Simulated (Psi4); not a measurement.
# F2S2 (Difluorodisulfane): wB97X-D/def2-TZVP (density fitting, sweep point 5)

Wanted: energy and gradient of F2S2 (Difluorodisulfane). The job is set up through a Python script.

Program for the calculation: Psi4 1.11.

## (1) Starting point

F2S2 has 4 atoms, charge 0, and is taken as a singlet. SMILES: `FSSF`. The coordinates come from a GFN2-xTB relaxation.

Bond lengths: F1–S2 1.695 Å, S2–S3 1.921 Å, S3–F4 1.694 Å. Angles: F1–S2–S3 106.1°, S2–S3–F4 105.9°.

## (2) Energy and gradient at wB97X-D/def2-TZVP (density fitting, sweep point 5)

File run.py:

```python
import psi4

psi4.set_memory(1600000000)
psi4.set_num_threads(1)
psi4.core.set_output_file('run.log', False)

geom = psi4.geometry("""
0 1
F     -1.807340    -0.221690    -0.627860
S     -0.459150     0.805490    -0.623660
S      1.055580    -0.303530    -0.217800
F      1.210900    -0.280260     1.469320
symmetry c1
""")

psi4.set_options({
    'basis': 'def2-TZVP',
    'scf_type': 'df',
    'orbital_optimizer_package': 'ooo',
})

e_tot, wfn = psi4.gradient('wb97x-d', molecule=geom, return_wfn=True)
print('gradient / Eh bohr^-1')
print(e_tot.np.round(6))
print(f'energy = {wfn.energy():.10f} Eh')
```

On the command line:

```sh
python run.py
```

run.log:

```text
gradient() will perform analytic gradient computation.

   => Loading Basis Set <=

    Name: DEF2-TZVP
    Role: ORBITAL
    Keyword: BASIS

   => WB97X-D: Empirical Dispersion <=

    Chai and Head-Gordon Dispersion Correction

        s6 =       1.000000

         ---------------------------------------------------------
                                   SCF
                              RKS Reference
                        1 Threads,   1525 MiB Core
         ---------------------------------------------------------

  ==> Geometry <==

    Molecular point group: c1
    Full point group: C1

    Geometry (in Angstrom), charge = 0, multiplicity = 1:

       Center              X                  Y                   Z               Mass
    ------------   -----------------  -----------------  -----------------  -----------------
         F           -1.883243696491    -0.285574557323    -0.520770328704    18.998403162730
         S           -0.535053696491     0.741605442677    -0.516570328704    31.972071174400
         S            0.979676303509    -0.367414557323    -0.110710328704    31.972071174400
         F            1.134996303509    -0.344144557323     1.576409671296    18.998403162730

  Running in c1 symmetry.

  Rotational constants: A =      0.34392  B =      0.08999  C =      0.08386 [cm^-1]
  Rotational constants: A =  10310.58077  B =   2697.93653  C =   2514.01824 [MHz]
  Nuclear repulsion =  224.834004591039388

  Charge       = 0
  Multiplicity = 1
  Electrons    = 50
  Nalpha       = 25
  Nbeta        = 25

  ==> Algorithm <==

  SCF Algorithm Type is DF.
  DIIS enabled.
  MOM disabled.
  Fractional occupation disabled.
  Guess Type is SAD.
  Energy threshold   = 1.00e-08
  Density threshold  = 1.00e-08
  Integral threshold = 1.00e-12

  ==> Primary Basis <==

[... 109 lines left out ...]
                           Total Energy        Delta E     RMS |[F,P]|
[... 2 lines left out ...]
   @DF-RKS iter   1:  -995.99737456912283   -9.95997e+02   4.32129e-03 ADIIS+DIIS
[... 1 line left out ...]
   @DF-RKS iter   3:  -996.08627164140478   -8.88971e-02   8.14081e-04 EDIIS+DIIS
[... 1 line left out ...]
   @DF-RKS iter   5:  -996.08974806570245   -1.58269e-04   2.46745e-05 DIIS
[... 1 line left out ...]
   @DF-RKS iter   7:  -996.08977641581021   -5.81381e-06   4.46336e-06 DIIS
[... 1 line left out ...]
   @DF-RKS iter   9:  -996.08977725364264   -8.59342e-08   1.06039e-06 DIIS
[... 1 line left out ...]
   @DF-RKS iter  11:  -996.08977726863964   -7.80915e-10   5.25165e-08 DIIS
[... 1 line left out ...]
   @DF-RKS iter  13:  -996.08977726870125   -2.06910e-11   1.00483e-08 DIIS
[... 1 line left out ...]
  Energy and wave function converged.
[... 32 lines left out ...]
  @DF-RKS Final Energy:  -996.09019275799994
[... 4 lines left out ...]
    One-Electron Energy =               -1826.0373935987404366
[... 1 line left out ...]
    DFT Exchange-Correlation Energy =     -52.3994819205468545
[... 1 line left out ...]
    VV10 Nonlocal Energy =                  0.0000000000000000
[... 15 lines left out ...]
 Dipole X            :         -0.3316240            0.7175955            0.3859715
[... 1 line left out ...]
 Dipole Z            :          0.4708218           -1.0123951           -0.5415734
[... 24 lines left out ...]
  Nuclear repulsion =  224.834004591039388

  ==> Basis Set <==

  Basis Set: DEF2-TZVP
    Blend: DEF2-TZVP
    Number of shells: 48
    Number of basis functions: 136
    Number of Cartesian functions: 156
    Spherical Harmonics?: true
    Max angular momentum: 3

  ==> DFJKGrad: Density-Fitted SCF Gradients <==

    Gradient:                    1
    J tasked:                  Yes
    K tasked:                  Yes
    wK tasked:                 Yes
    Omega:               2.000E-01
    Integrals threads:           1
    Memory [MiB]:             1144
    Schwarz Cutoff:          1E-12
    Fitting Condition:       1E-10

   => Auxiliary Basis Set <=

  Basis Set: (DEF2-TZVP AUX)
    Blend: DEF2-UNIVERSAL-JKFIT
    Number of shells: 126
    Number of basis functions: 410
    Number of Cartesian functions: 496
    Spherical Harmonics?: true
    Max angular momentum: 4

  ==> DFT Potential <==

   => LibXC <=

    Version 7.1.2

   => Composite Functional: WB97X-D <=

    wB97X-D Hyb-GGA Exchange-Correlation Functional

    Deriv               =              1
    GGA                 =           TRUE
    Meta                =          FALSE

    Exchange Hybrid     =           TRUE
    MP2 Hybrid          =          FALSE

   => Exchange-Correlation Functionals <=

    1.0000   wB97X-D range-separated functional

   => Exact (HF) Exchange <=

    0.7780            HF,LR [omega = 0.2000]
    0.2220               HF

   => LibXC Density Thresholds  <==

    XC_HYB_GGA_XC_WB97X_D:  1.00E-14

   => Molecular Quadrature <=

    Radial Scheme          =       TREUTLER
    Pruning Scheme         =           NONE
    Nuclear Scheme         =       TREUTLER

    Blocking Scheme        =         OCTREE
    BS radius alpha        =              1
    Pruning alpha          =              1
    Radial Points          =             75
    Spherical Points       =            302
    Total Points           =          85892
    Total Blocks           =            701
    Max Points             =            255
    Max Functions          =            130
    Weights Tolerance      =       1.00E-15

  -Total Gradient:
     Atom            X                  Y                   Z
    ------   -----------------  -----------------  -----------------
       1       -0.020821698158    -0.017904734340    -0.000734986804
       2        0.008556355290     0.028695972593    -0.001076986456
       3        0.010411203217    -0.013099455738    -0.025154459961
       4        0.001746428178     0.002213301295     0.027143876779

	total time  =          4 seconds =       0.07 minutes
```

Standard output:

```text
gradient / Eh bohr^-1
[[-0.020822 -0.017905 -0.000735]
 [ 0.008556  0.028696 -0.001077]
 [ 0.010411 -0.013099 -0.025154]
 [ 0.001746  0.002213  0.027144]]
energy = -996.0901927580 Eh
```

Run time: 16 s. Hardware: 1 thread of Intel Xeon Platinum 8259CL at 2.50GHz (Skylake/Cascade Lake), shared host; peak memory 0.6 GiB.

## (3) Summary of results

At wB97X-D/def2-TZVP (density fitting, sweep point 5):

```
                quantity          value
            total energy  -996.09019 Eh
           dipole moment         1.88 D
             HOMO energy      -10.55 eV
             LUMO energy       -0.37 eV
           HOMO–LUMO gap       10.18 eV
       dispersion energy   -1.09 kJ/mol
largest force on an atom     1.554 eV/Å
```

In words: The largest force is 1.55 eV/Å: the shape isn't a stationary point for this species at this level.
